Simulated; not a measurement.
Program: an electronic-structure code.

Input:

```yaml
crystal:
  periodic: [false, false, false]
  atoms:
    - { symbol: C, position_ang: [-0.67473, 0.355973, -0.329476] }
    - { symbol: C, position_ang: [0.111374, -0.652764, 0.547552] }
    - { symbol: "N", position_ang: [1.391346, -0.41918, 0.418013] }
    - { symbol: H, position_ang: [-1.381362, 0.940456, 0.297689] }
    - { symbol: H, position_ang: [-0.019684, 1.073339, -0.892095] }
    - { symbol: H, position_ang: [-1.313065, -0.18624, -1.059415] }
    - { symbol: H, position_ang: [-0.52473, 0.455973, -0.329476] }
total_charge: -1
magnetization:
  spin_polarized: true
basis:
  gaussian: { orbitals: def2-SVP }
hamiltonian:
  xc: b3lyp
  dispersion: d4
neb:
  order_check: false
  images: 5
  f_tol: 0.05
  max_iterations: 8
  max_displacement: 0.02
  optimiser: fire
  final_atoms:
    - { symbol: C, position_ang: [-0.56367997, 0.84344209, -0.35602045] }
    - { symbol: C, position_ang: [0.06680598, -0.30678783, 0.10828845] }
    - { symbol: "N", position_ang: [1.35718473, -0.51609082, 0.37190281] }
    - { symbol: H, position_ang: [-1.64647276, 0.85640221, -0.524374] }
    - { symbol: H, position_ang: [0.00596636, 1.75922593, -0.56245629] }
    - { symbol: H, position_ang: [-0.66512818, -1.14816757, 0.26602836] }
    - { symbol: H, position_ang: [1.44532284, -1.488014, 0.69662111] }
  initial_path: idpp
```

Launched with:

```bash
$ dft run input.yaml --threads 1 --pin off --max-ram 2048MiB --backend cpu --events-out ev --progress --plain --runs-dir out
```

**Question.** What happens when this is run, and what is wrong with the input?

**Answer.** The last atom was typed 0.18 Å from the first. The program accepted the input, but its numbers aren't properties of this system. The run was cut off at its time limit.

```
WARN: NEB end point (image 0): max|allowed force component| = 1.664e3 eV/Å (the criterion of neb.relax_end_points is 1.000e-2). That is over neb.f_tol: it is no minimum, so the barrier can be far off. Relax it first
NEB end point (image 6): max|allowed force component| = 4.235e-3 eV/Å (the criterion of neb.relax_end_points is 1.000e-2)
NEB iter   1: max|band force component| = 3.705e1 eV/Å  barrier→ = 0.0000 eV  barrier← = 236.5730 eV  Δτ_max = 0.0200 Å  (540 SCF iters)
NEB iter   2: max|band force component| = 3.111e1 eV/Å  barrier→ = 0.0000 eV  barrier← = 236.5730 eV  Δτ_max = 0.0200 Å  (201 SCF iters)
NEB iter   3: max|band force component| = 2.594e1 eV/Å  barrier→ = 0.0000 eV  barrier← = 236.5730 eV  Δτ_max = 0.0200 Å  (201 SCF iters)
NEB iter   4: max|band force component| = 2.142e1 eV/Å  barrier→ = 0.0000 eV  barrier← = 236.5730 eV  Δτ_max = 0.0200 Å  (193 SCF iters)
NEB iter   5: max|band force component| = 1.747e1 eV/Å  barrier→ = 0.0000 eV  barrier← = 236.5730 eV  Δτ_max = 0.0200 Å  (188 SCF iters)
Error: SIGTERM received: run cancelled behind 415 evaluations of the mean field
```

The B3LYP-D4/def2-SVP path search behind this (7 atoms in its input) was stopped at its time limit after 90 s of wall time on one thread of Arm Neoverse V1, with a peak memory of 0.14 GiB. The host was shared with other jobs. The program was a development build.
